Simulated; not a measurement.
Bond length: PBE against CCSD(T) for 6 species with Si–H bonds (Å; each level at its own relaxed geometries; where no basis is named, def2-TZVP; correlated levels with the program's default frozen cores; DFT functionals carry a dispersion term only where D3 is named; B3LYP without a tag has the VWN-RPA local term).

| species | quantity | PBE |
|---|---|---|
| SiH4, singlet | mean Si–H bond | 1.493 |
| H4Si2, singlet (the silylsilylene isomer, H3Si–SiH) | mean Si–H bond | 1.512 |
| SiHF, singlet | mean Si–H bond | 1.556 |
| SiHCl, singlet | mean Si–H bond | 1.544 |
| [H3Si]+, singlet | mean Si–H bond | 1.483 |
| H2Si, singlet | mean Si–H bond | 1.539 |

### Question
Predict the sign and size of the difference between PBE and CCSD(T) for these rows.

### Answer
Over these rows PBE lies above CCSD(T) in 6 and below it in 0. Mean signed difference +0.020 Å (median +0.019), mean absolute 0.020 Å. Range: +0.013 (SiH4, singlet) to +0.027 (SiHF, singlet); nearest: SiH4, singlet. Mean absolute difference of the other levels: B3LYP/6-31G* 0.010. Closest to frozen-core CCSD(T)/def2-TZVP on these rows: B3LYP/6-31G* (levels within 20 % of the best count alike).

```json
[
 {"species": "SiH4, singlet", "quantity": "mean Si–H bond", "PBE": "1.493", "B3LYP/6-31G*": "1.486", "CCSD(T)": "1.481", "PBE − CCSD(T)": "+0.013"},
 {"species": "H4Si2, singlet", "quantity": "mean Si–H bond", "PBE": "1.512", "B3LYP/6-31G*": "1.503", "CCSD(T)": "1.496", "PBE − CCSD(T)": "+0.017"},
 {"species": "[H3Si]+, singlet", "quantity": "mean Si–H bond", "PBE": "1.483", "B3LYP/6-31G*": "1.472", "CCSD(T)": "1.466", "PBE − CCSD(T)": "+0.017"},
 {"species": "H2Si, singlet", "quantity": "mean Si–H bond", "PBE": "1.539", "B3LYP/6-31G*": "1.531", "CCSD(T)": "1.518", "PBE − CCSD(T)": "+0.020"},
 {"species": "SiHCl, singlet", "quantity": "mean Si–H bond", "PBE": "1.544", "B3LYP/6-31G*": "1.533", "CCSD(T)": "1.520", "PBE − CCSD(T)": "+0.024"},
 {"species": "SiHF, singlet", "quantity": "mean Si–H bond", "PBE": "1.556", "B3LYP/6-31G*": "1.547", "CCSD(T)": "1.529", "PBE − CCSD(T)": "+0.027"}
]
```

CCSD(T) is a level with limits of its own, so these are differences from it and not errors. How the rows were picked: each rests on the lowest structure that CCSD(T) found for a species, here main-group singlets alone whose bonds of this kind lie within 0.06 Å of each other, and only if it has the bonds drawn (isomer and cluster sets apart); H4Si2 was drawn as H3Si–SiH, not as disilene. 6 such values of this class stand on points that pass the checks (modes over 15 cm⁻¹, clear bonding, no singlet with degenerate open orbitals and, where defined, T1 under 0.022 for singlets or 0.03 for open shells and <S²> within 0.1 of the pure value); d metals and atoms beyond krypton are not taken. For 6 of them PBE reaches like points (same bonds, angles within 12°, torsions within 30°, angle sums at three-coordinate atoms within 8°) that pass too. All of them are shown. Differences are taken before rounding.

H4Si2, singlet, SiHF, singlet, SiHCl, singlet, H2Si, singlet: The log notes that the restricted HF determinant, a minimum among restricted ones, is lowered by spin polarisation, as is common in HF with low-lying triplets, stretched bonds or diradicals.
